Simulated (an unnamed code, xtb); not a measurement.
One start relaxed at several levels (xtb for GFN2-xTB, else the unnamed code in def2-TZVP; correlated levels with the program's default frozen cores; the unnamed code runs restricted): hydrogen isocyanide (intended: SMILES [C-]#[NH+]), positions of C1 and N2 exchanged.

```xyz
3

C      0.0036    -0.0401     0.0363
N     -0.1993     0.8431    -0.6853
H      0.1956    -0.8030     0.6490
```
Charge 0, spin multiplicity 1.

Bonds are judged by distance (1.2 times the sum of covalent radii, 1.32 for bridging hydrogen, 1.5 where pieces are held stiffly; atoms across a flat four-ring of two O, N, S or halogen bridges, and doubly bridged s-block atoms, are not joined).

```tsv
level	first stationary point	lowering from it (kcal/mol)	final structure	point group	C–N bonds (Å)	C–H bonds (Å)	lowest mode (cm⁻¹)	rough cost (core-s, shared machine)
GFN2-xTB	minimum	0.0	C#N	C∞v	1.138	1.058	777	-
HF	minimum	0.0	C#N	C∞v	1.124	1.058	880	5
MP2	minimum	0.0	C#N	C∞v	1.166	1.067	733	20
CCSD(T)	minimum	0.0	C#N	C∞v	1.159	1.070	729	100
```

GFN2-xTB: The intended structure (SMILES [C-]#[NH+]) lies 20.0 kcal/mol higher at this level.
HF: The intended structure (SMILES [C-]#[NH+]) lies 10.6 kcal/mol higher at this level.
MP2: The intended structure (SMILES [C-]#[NH+]) lies 18.5 kcal/mol higher at this level.
CCSD(T): The intended structure (SMILES [C-]#[NH+]) lies 15.5 kcal/mol higher at this level.
